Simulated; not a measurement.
Program: an electronic-structure code.

input.yaml

```yaml
crystal:
  periodic: [false, false, false]
  atoms:
    - { symbol: Si, position_ang: [-0.031491, 0.410409, 0.116641] }
    - { symbol: Si, position_ang: [-0.221285, 0.297572, 2.458664] }
    - { symbol: H, position_ang: [-1.634528, -0.000812, 2.873805] }
    - { symbol: H, position_ang: [0.661078, -0.771067, 3.038933] }
    - { symbol: H, position_ang: [0.168418, 1.605557, 3.090668] }
    - { symbol: H, position_ang: [1.415159, 0.622345, -0.239428] }
    - { symbol: C, position_ang: [-1.095313, 1.796793, -0.629869] }
    - { symbol: H, position_ang: [-2.161953, 1.64221, -0.397368] }
    - { symbol: H, position_ang: [-0.797525, 2.78002, -0.229381] }
    - { symbol: H, position_ang: [-0.98393, 1.82429, -1.726841] }
    - { symbol: H, position_ang: [-0.433954, -0.918527, -0.463652] }
    - { symbol: H, position_ang: [1.699506, -3.179904, 0.690906] }
    - { symbol: H, position_ang: [1.78172, -2.906585, 1.38532] }
basis:
  gaussian: { orbitals: "6-31G*" }
hamiltonian:
  xc: pbe
neb:
  order_check: false
  images: 5
  f_tol: 0.5
  max_iterations: 8
  final_atoms:
    - { symbol: Si, position_ang: [0.1154574, -0.30181367, -1.28229795] }
    - { symbol: Si, position_ang: [0.18921253, -0.00733236, 3.52308409] }
    - { symbol: H, position_ang: [-1.18052545, -0.41857191, 3.07609161] }
    - { symbol: H, position_ang: [0.50728015, -0.66044794, 4.83408814] }
    - { symbol: H, position_ang: [0.23273261, 1.4829311, 3.68311107] }
    - { symbol: H, position_ang: [1.57181226, 0.01147964, -1.47720529] }
    - { symbol: C, position_ang: [-0.81305742, 1.19485771, -0.58832069] }
    - { symbol: H, position_ang: [-1.88013076, 0.96030248, -0.43925149] }
    - { symbol: H, position_ang: [-0.39187917, 1.50367689, 0.38339465] }
    - { symbol: H, position_ang: [-0.74478318, 2.05431527, -1.27640691] }
    - { symbol: H, position_ang: [-0.45176983, -0.71329293, -2.6112675] }
    - { symbol: H, position_ang: [0.01456786, -1.47779413, -0.35297409] }
  initial_path: idpp
```

Run as:

```bash
$ dft run input.yaml --threads 1 --pin off --max-ram 2048MiB --backend cpu --events-out ev --progress --plain --runs-dir out
```

Problem. What does the program answer?

Solution. The input was rejected before any iteration.

```
Error: invalid value for `neb.final_atoms`: lists 12 atoms but crystal.atoms has 13 — the final endpoint must contain the same atoms in the same order
```

The PBE/6-31G* path search behind this (13 atoms in its input) lasted 0.02 s of wall time on one thread of Intel Xeon 6975P-C (Granite Rapids). The host was shared, and the program was a development build.
